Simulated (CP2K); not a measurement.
# B3LYP/6-31G(d) (spherical functions) run of Si3H8 (trisilane)

What is the energy change on altering one bond length of Si3H8 (trisilane) at B3LYP/6-31G* (spherical functions)? 

The calculation is run with CP2K 2026.2.

2 further runs of the same task are left out: 1 that didn't finish, 1 set aside as unsound or not needed.

### Step 1. The molecule

Si3H8: 11 atoms, total charge 0, spin state singlet. As SMILES, `[SiH3][SiH2][SiH3]`. The coordinates come from a PBE0-D4/def2-TZVP relaxation.

Bond lengths: Si1–Si2 2.338 Å, Si2–Si3 2.338 Å, Si1–H4 1.488 Å, Si1–H5 1.488 Å, Si1–H6 1.488 Å, Si2–H7 1.490 Å, Si2–H8 1.490 Å, Si3–H9 1.488 Å, Si3–H10 1.488 Å, Si3–H11 1.488 Å. Some angles: Si1–Si2–Si3 110.4°, Si1–Si2–H7 109.6°, Si1–Si2–H8 109.6°, Si3–Si2–H7 109.6°, Si3–Si2–H8 109.6°, Si2–Si1–H4 111.2°, Si2–Si1–H5 109.8°, Si2–Si1–H6 109.8°, Si2–Si3–H9 109.8°, Si2–Si3–H10 109.8°.

### Step 2. A single-point energy at B3LYP/6-31G(d) (spherical functions)

run.inp

```
&GLOBAL
   PROJECT_NAME run
   RUN_TYPE ENERGY
   PRINT_LEVEL MEDIUM
&END
&FORCE_EVAL
   METHOD QS
   &DFT
      BASIS_SET_FILE_NAME ./6_31gs.basis
      POTENTIAL_FILE_NAME POTENTIAL
      ! Quickstep
      &QS
         METHOD GAPW
         EPS_DEFAULT 1.0E-10
      &END
      &MGRID
         CUTOFF 280
         REL_CUTOFF 50
         NGRIDS 4
      &END
      &POISSON
         PERIODIC NONE
         POISSON_SOLVER MULTIPOLE
      &END
      ! SCF settings
      &SCF
         SCF_GUESS ATOMIC
         EPS_SCF 1.0E-07
         MAX_SCF 80
         ADDED_MOS 5
         &DIAGONALIZATION
            ALGORITHM STANDARD
         &END
         &MIXING
            METHOD DIRECT_P_MIXING
            ALPHA 0.4
         &END
      &END
      ! exchange and correlation
      &XC
         &XC_FUNCTIONAL
            &HYB_GGA_XC_B3LYP
            &END
         &END
         &HF
            FRACTION 0.2
            &SCREENING
               EPS_SCHWARZ 1.0E-10
            &END
            &MEMORY
               MAX_MEMORY 1050
            &END
         &END
      &END
      ! extra output
      &PRINT
         &MOMENTS
            PERIODIC F
            REFERENCE COM
            MAX_MOMENT 1
         &END
         &MO ON
            ENERGIES T
            OCCUPATION_NUMBERS T
            NDIGITS 6
            &EACH
               QS_SCF 0
            &END
            ADD_LAST NUMERIC
         &END
         &LOWDIN ON
         &END
         &HIRSHFELD OFF
         &END
         &MO_MOLDEN ON
            NDIGITS 8
         &END
      &END
   &END
   &SUBSYS
      &CELL
         ABC 12.2 11.3 10.7
         PERIODIC NONE
      &END
      &COORD
         Si    -1.292570     1.366730    -0.525270
         Si    -0.462570    -0.807300    -0.296320
         Si     1.631930    -0.774400     0.742750
         H     -2.625850     1.367720    -1.185120
         H     -0.354030     2.180440    -1.344070
         H     -1.422540     2.000090     0.814640
         H     -0.343400    -1.440160    -1.640160
         H     -1.410380    -1.620800     0.516390
         H      1.515950    -0.154940     2.090430
         H      2.583820     0.031780    -0.068050
         H      2.179610    -2.149160     0.894770
      &END
      &TOPOLOGY
         &CENTER_COORDINATES
         &END
      &END
      &KIND Si
         BASIS_SET 6-31Gs
         POTENTIAL ALL
         LEBEDEV_GRID 194
         RADIAL_GRID 100
      &END
      &KIND H
         BASIS_SET 6-31Gs
         POTENTIAL ALL
         LEBEDEV_GRID 194
         RADIAL_GRID 100
      &END
   &END
&END
```

Launch:

```console
OMP_NUM_THREADS=1 cp2k.psmp -i run.inp > run.out 2>&1
```

Output:

```text
CP2K| version string:                                       CP2K version 2026.2
[...]
 GLOBAL| Method name                                                        CP2K
[...]
 GLOBAL| Run type                                                         ENERGY
[...]
 DFT| Spin restricted Kohn-Sham (RKS) calculation                            RKS
 DFT| Multiplicity                                                             1
[...]
 DFT| Charge                                                                   0
[...]
 FUNCTIONAL| HYB_GGA_XC_B3LYP:
[...]
 QS| Method:                                                                GAPW
[...]
 QS| Density cutoff [a.u.]:                                                140.0
[...]
 QS| Relative density cutoff [a.u.]:                                        25.0
[...]
                             - Atoms:                                         11
[...]
                             - Spherical basis functions:                     70
[...]
 Number of electrons:                                                         50
[...]
     1 P_Mix/Diag. 0.40E+00    5.8     0.33506406      -873.3466867805 -8.73E+02
[...]
    13 DIIS/Diag.  0.17E-07    2.4     0.00000001      -873.2777409596 -1.14E-13
  *** SCF run converged in    13 steps ***
[...]
  Overlap energy of the core charge distribution:               0.00000023569416
  Self energy of the core charge distribution:               -388.26501340513778
  Core Hamiltonian energy:                                   -481.67664957305669
  Hartree energy:                                             107.15897012725893
  Exchange-correlation energy:                                -16.25704826638929
  Hartree-Fock Exchange energy:                               -12.77559694257429
[...]
                     Mulliken Population Analysis
 #  Atom  Element  Kind  Atomic population                           Net charge
       1     Si       1         13.822835                              0.177165
       2     Si       1         13.942389                              0.057611
       3     Si       1         13.822724                              0.177276
       4     H        2          1.052539                             -0.052539
       5     H        2          1.053578                             -0.053578
       6     H        2          1.053465                             -0.053465
       7     H        2          1.046556                             -0.046556
       8     H        2          1.046521                             -0.046521
       9     H        2          1.053385                             -0.053385
      10     H        2          1.053571                             -0.053571
      11     H        2          1.052438                             -0.052438
 # Total charge                             50.000000                 -0.000000
[...]
  Dipole moment [Debye]
    X= -0.3294310E-01 Y= -0.6072017E-01 Z= -0.1849490E-01  Total=      0.0715140
 ENERGY| Total FORCE_EVAL ( QS ) energy [hartree]           -873.277740959568746
[...]
```

It took 35 s on 1 thread of Arm Neoverse V1, shared host; peak memory 0.76 GiB.

### Step 3. The distorted shape

qs.inp

```
&force_eval
 method Quickstep
 &dft
  basis_set_file_name ./6_31gs.basis
  potential_file_name POTENTIAL
  charge 0
  multiplicity 1
  &qs
   method GAPW
   eps_default 1.0E-10
  &end qs
  &mgrid
   cutoff 280
   rel_cutoff 50
   ngrids 4
  &end mgrid
  &poisson
   periodic NONE
   poisson_solver MULTIPOLE
  &end poisson
  &scf
   scf_guess ATOMIC
   eps_scf 1.0E-06
   max_scf 40
   &ot ON
    minimizer CG
    preconditioner FULL_SINGLE_INVERSE
    linesearch 3PNT
   &end ot
   &outer_scf
    eps_scf 1.0E-06
    max_scf 10
   &end outer_scf
  &end scf
  &xc
   &xc_functional
    &hyb_gga_xc_b3lyp
    &end hyb_gga_xc_b3lyp
   &end xc_functional
   &hf
    fraction 0.2
    &screening
     eps_schwarz 1.0E-10
     screen_on_initial_p F
    &end screening
    &interaction_potential
     potential_type COULOMB
    &end interaction_potential
    &memory
     max_memory 1050
    &end memory
   &end hf
  &end xc
  &print
   &moments
    periodic F
    reference COM
    max_moment 1
   &end moments
   &mo_cubes
    nlumo 1
    nhomo -1
    write_cube F
   &end mo_cubes
   &lowdin ON
   &end lowdin
   &hirshfeld OFF
   &end hirshfeld
  &end print
 &end dft
 &subsys
  &cell
   abc [angstrom] 12.3 11.7 10.7
   periodic NONE
  &end cell
  &coord
   UNIT bohr
   Si    -2.6778988     3.1990569    -1.0575210
   Si    -0.8741306    -1.5255759    -0.5599636
   Si     3.0839008    -1.4634039     1.4035941
   H     -5.1974328     3.2009277    -2.3044568
   H     -0.9043152     4.7367459    -2.6048287
   H     -2.9235065     4.3959338     1.4745420
   H     -0.6489320    -2.7215080    -3.0994532
   H     -2.6652319    -3.0628681     0.9758357
   H      2.8647303    -0.2927942     3.9503402
   H      4.8827122     0.0600555    -0.1285959
   H      4.1188660    -4.0613238     1.6908702
  &end coord
  &topology
   &center_coordinates
   &end center_coordinates
  &end topology
  &kind Si
   basis_set 6-31Gs
   potential ALL
   lebedev_grid 194
   radial_grid 100
  &end kind
  &kind H
   basis_set 6-31Gs
   potential ALL
   lebedev_grid 194
   radial_grid 100
  &end kind
 &end subsys
&end force_eval

&global
 project qs
 run_type ENERGY
 print_level MEDIUM
&end global
```

Launch:

```console
OMP_NUM_THREADS=1 cp2k.psmp -i qs.inp > qs.out 2>&1
```

Output:

```text
CP2K| version string:                                       CP2K version 2026.2
[...]
 GLOBAL| Method name                                                        CP2K
[...]
 GLOBAL| Run type                                                         ENERGY
[...]
 DFT| Spin restricted Kohn-Sham (RKS) calculation                            RKS
 DFT| Multiplicity                                                             1
[...]
 DFT| Charge                                                                   0
[...]
 FUNCTIONAL| HYB_GGA_XC_B3LYP:
[...]
 QS| Method:                                                                GAPW
[...]
 QS| Density cutoff [a.u.]:                                                140.0
[...]
 QS| Relative density cutoff [a.u.]:                                        25.0
[...]
                             - Atoms:                                         11
[...]
                             - Spherical basis functions:                     70
[...]
 Number of electrons:                                                         50
[...]
     1 OT CG       0.64E-01    5.3     0.88364243      -851.7393804882 -8.52E+02
[...]
    38 OT CG       0.34E-02    2.1     0.00000077      -873.2633776044 -4.66E-12
  *** SCF run converged in    38 steps ***
[...]
  Overlap energy of the core charge distribution:               0.00000023563936
  Self energy of the core charge distribution:               -388.26501340513778
  Core Hamiltonian energy:                                   -481.79305863079520
  Hartree energy:                                             107.29603544542397
  Exchange-correlation energy:                                -16.21771545715735
  Hartree-Fock Exchange energy:                               -12.76282043609430
[...]
                     Mulliken Population Analysis
 #  Atom  Element  Kind  Atomic population                           Net charge
       1     Si       1         13.829405                              0.170595
       2     Si       1         13.950488                              0.049512
       3     Si       1         13.815289                              0.184711
       4     H        2          1.051108                             -0.051108
       5     H        2          1.051192                             -0.051192
       6     H        2          1.051054                             -0.051054
       7     H        2          1.046444                             -0.046444
       8     H        2          1.046408                             -0.046408
       9     H        2          1.052652                             -0.052652
      10     H        2          1.052931                             -0.052931
      11     H        2          1.053030                             -0.053030
 # Total charge                             50.000000                 -0.000000
[...]
  Dipole moment [Debye]
    X= -0.2621071E-01 Y= -0.3418047E-01 Z= -0.1218090E-01  Total=      0.0447625
[...]
 HOMO - LUMO gap [eV] :    6.575362
 ENERGY| Total FORCE_EVAL ( QS ) energy [hartree]           -873.263377604404013
[...]
```

It took 9.4 min on 1 thread of Arm Neoverse V1, shared host; peak memory 0.76 GiB.

### Step 4. What came out

At B3LYP/6-31G* (spherical functions):

```
                                                           quantity          value
                                          first shape: total energy  -873.27774 Eh
                                         first shape: dipole moment         0.07 D
                                           first shape: HOMO energy       -7.75 eV
                                           first shape: LUMO energy        0.02 eV
                                         first shape: HOMO–LUMO gap        7.76 eV
                                      distorted shape: total energy  -873.26338 Eh
                                     distorted shape: dipole moment         0.04 D
                                       distorted shape: HOMO energy       -7.34 eV
                                       distorted shape: LUMO energy       -0.77 eV
                                     distorted shape: HOMO–LUMO gap        6.58 eV
energy change with the Si1–Si2 bond stretched from 2.338 to 2.689 Å       0.391 eV
```

In words: With the Si1–Si2 bond stretched from 2.338 to 2.689 Å the energy rises by 0.39 eV (37.7 kJ/mol). The first shape isn't relaxed at this level, so the change isn't measured from a minimum.
